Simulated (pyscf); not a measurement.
`[F][BH][F]` + `[SiH4]` → `[FH]` + `[F][BH][SiH3]`, a four-centre exchange (singlet surface; B–F, H–Si broken, F–H, B–Si formed). Optimised with ωB97X-D3(BJ)/def2-SVP in PySCF. Correlated levels are frozen-core, on RHF or UHF. ΔMP2 is the change of the MP2 total energy from the triple- to the quadruple-zeta basis. Energies in kcal/mol from the separated reactants.

Small-basis levels: PySCF, no dispersion term, spherical d functions. 

Question: Quick B3LYP/LANL2DZ single points give ΔE‡ = 60.8 kcal/mol and ΔE = +40.6 kcal/mol. What does CCSD(T)/def2-TZVPP + ΔMP2(QZVPP) give, and how far is the quick result from it?

Answer: CCSD(T)/def2-TZVPP + ΔMP2(QZVPP) gives ΔE‡ = 65.0 kcal/mol and ΔE = +45.6 kcal/mol. B3LYP/LANL2DZ lies 4.2 kcal/mol under it in the barrier and 5.0 kcal/mol under it in the reaction energy, so on this step it does not hold to within 3.0 kcal/mol. CCSD(T)/def2-TZVPP + ΔMP2(QZVPP) has limits of its own. The same reactants can also swap a hydrogen between B and Si over a lower saddle, which gives back the same two molecules (barrier +26.4 kcal/mol at ωB97M-D3(BJ)/def2-TZVP, against +63.7 kcal/mol here). One saddle was located; it need not be the lowest between these sides. The CCSD(T) − MP2 part came from the unnamed code, without density fitting, on the same reference.
